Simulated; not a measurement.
Program: an electronic-structure code.

input.yaml

```yaml
crystal:
  periodic: [false, false, false]
  atoms:
    - { symbol: Al, position_ang: [-0.015393, 0.077676, 0.238712] }
    - { symbol: O, position_ang: [-0.226481, -0.491693, 1.895338] }
    - { symbol: H, position_ang: [-1.039351, -0.950286, 2.131495] }
    - { symbol: H, position_ang: [1.492055, 0.082835, -0.284413] }
    - { symbol: H, position_ang: [-1.288063, 0.040998, -0.729815] }
    - { symbol: S, position_ang: [-0.060669, 2.571199, 1.10678] }
    - { symbol: H, position_ang: [1.285915, 2.641736, 1.251953] }
    - { symbol: H, position_ang: [-0.215912, 1.899635, 2.280848] }
magnetization:
  spin_polarized: true
  initial_magnetization: 1
basis:
  gaussian: { orbitals: cc-pVDZ }
hamiltonian:
  xc: pbe0
  dispersion: d4
neb:
  order_check: false
  images: 7
  f_tol: 0.05
  max_iterations: 8
  final_atoms:
    - { symbol: Al, position_ang: [0.08965175, 0.52480316, 0.13141753] }
    - { symbol: O, position_ang: [-0.25736855, -0.16218912, 2.03759459] }
    - { symbol: H, position_ang: [-1.09063865, -0.64286715, 2.15111883] }
    - { symbol: H, position_ang: [1.5402049, -0.03194272, -0.21146769] }
    - { symbol: H, position_ang: [-1.25406785, 0.01315101, -0.56531109] }
    - { symbol: S, position_ang: [-0.03091785, 2.67669, 0.83852579] }
    - { symbol: H, position_ang: [1.30732225, 2.79529089, 1.02212467] }
    - { symbol: H, position_ang: [-0.37208501, 0.69916393, 2.48689537] }
  initial_path:
    images:
      - { positions_ang: [[-0.015393, 0.077676, 0.238712], [-0.226481, -0.491693, 1.895338], [-1.039351, -0.950286, 2.131495], [1.492055, 0.082835, -0.284413], [-1.288063, 0.040998, -0.729815], [-0.060669, 2.571199, 1.10678], [1.285915, 2.641736, 1.251953], [-0.215912, 1.899635, 2.280848]] }
      - { positions_ang: [[-0.00057025, 0.05912299, 0.17872985], [-0.18386071, -0.36978456, 1.95311005], [-1.02481493, -0.78360858, 2.20348892], [1.47653792, 0.06254083, -0.39256151], [-1.28330377, 0.03344339, -0.75828619], [-0.01340321, 2.53512344, 1.03493853], [1.11948734, 2.59622434, 1.47142631], [-0.15797139, 1.73903814, 2.20005205]] }
      - { positions_ang: [[0.0142525, 0.04056998, 0.1187477], [-0.14124042, -0.24787612, 2.01088209], [-1.01027886, -0.61693115, 2.27548283], [1.46102083, 0.04224666, -0.50071001], [-1.27854454, 0.02588879, -0.78675738], [0.03386257, 2.49904788, 0.96309705], [0.95305969, 2.55071269, 1.69089962], [-0.10003078, 1.57844128, 2.1192561]] }
      - { positions_ang: [[0.02907525, 0.02201698, 0.05876555], [-0.09862012, -0.12596769, 2.06865414], [-0.99574278, -0.45025373, 2.34747675], [1.44550375, 0.0219525, -0.60885852], [-1.2737853, 0.01833418, -0.81522857], [0.08112836, 2.46297232, 0.89125558], [0.78663203, 2.50520103, 1.91037293], [-0.04209017, 1.41784442, 2.03846015]] }
      - { positions_ang: [[0.043898, 0.00346397, -0.0012166], [-0.05599983, -0.00405925, 2.12642619], [-0.98120671, -0.2835763, 2.41947067], [1.42998667, 0.00165833, -0.71700703], [-1.26902607, 0.01077957, -0.84369976], [0.12839414, 2.42689676, 0.8194141], [0.62020437, 2.45968937, 2.12984624], [0.01585044, 1.25724756, 1.9576642]] }
      - { positions_ang: [[0.05533643, 0.13379877, 0.03194193], [-0.10634201, -0.04359172, 2.10421829], [-1.0085647, -0.37339902, 2.35238271], [1.45754123, -0.00674193, -0.59062219], [-1.26528652, 0.01137243, -0.7741026], [0.08856614, 2.48934507, 0.82419202], [0.79198384, 2.54358975, 1.85291585], [-0.08113342, 1.11772665, 2.08997199]] }
      - { positions_ang: [[0.06677487, 0.26413356, 0.06510047], [-0.15668419, -0.08312418, 2.08201039], [-1.03592268, -0.46322173, 2.28529475], [1.48509578, -0.0151422, -0.46423736], [-1.26154696, 0.01196529, -0.70450543], [0.04873815, 2.55179338, 0.82896995], [0.96376331, 2.62749013, 1.57598545], [-0.17811728, 0.97820574, 2.22227979]] }
      - { positions_ang: [[0.07821331, 0.39446836, 0.098259], [-0.20702637, -0.12265665, 2.05980249], [-1.06328066, -0.55304444, 2.21820679], [1.51265034, -0.02354246, -0.33785252], [-1.25780741, 0.01255815, -0.63490826], [0.00891015, 2.61424169, 0.83374787], [1.13554278, 2.71139051, 1.29905506], [-0.27510114, 0.83868484, 2.35458758]] }
      - { positions_ang: [[0.08965175, 0.52480316, 0.13141753], [-0.25736855, -0.16218912, 2.03759459], [-1.09063865, -0.64286715, 2.15111883], [1.5402049, -0.03194272, -0.21146769], [-1.25406785, 0.01315101, -0.56531109], [-0.03091785, 2.67669, 0.83852579], [1.30732225, 2.79529089, 1.02212467], [-0.37208501, 0.69916393, 2.48689537]] }
```

Run as:

```bash
$ dft run input.yaml --threads 1 --pin off --max-ram 2048MiB --backend cpu --events-out ev --progress --plain --runs-dir out
```

What does the program answer?

The program refused the input.

```
Error: a molecule whose nuclei and cores have a total charge of 42 cannot have a net charge of 0 together with 1 unpaired electrons
```

The PBE0-D4/cc-pVDZ path search behind this (8 atoms in its input) lasted 0.03 s of wall time on one thread of AMD EPYC 9R45 (Zen 5). The host was shared, and the program was a development build.
